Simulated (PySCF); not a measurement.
F2, charge -1, doublet, at the geometry of the source list (a state made from the parent by changing its charge; the spin is typed, not shown lowest).

Here is a job for PySCF.
```python
from pyscf import gto, scf

mol = gto.M(
    atom='''
F     0.70100000    0.00000000    0.00000000
F    -0.70100000    0.00000000    0.00000000
''',
    basis='def2-svp',
    charge=-1,
    spin=1,
    verbose=3,
)

mf = scf.UHF(mol)
mf = mf.density_fit(auxbasis='def2-universal-jkfit')
mf.kernel()
```

Q: What does this run give for the nuclear repulsion energy, total energy, <S^2>, Mulliken (on the basis functions themselves) charges in atom order, HOMO energy, number of basis functions?

A: 
```yaml
nuclear_repulsion_energy: 30.5730 Eh
total_energy: -198.4813 Eh
"<S^2>": 0.759
Mulliken (on the basis functions themselves) charges in atom order: F1 -0.50, F2 -0.50
HOMO energy: -1.54 eV
number_of_basis_functions: 28
```

These values belong to the state on which the SCF converged, which isn't shown to be the lowest.
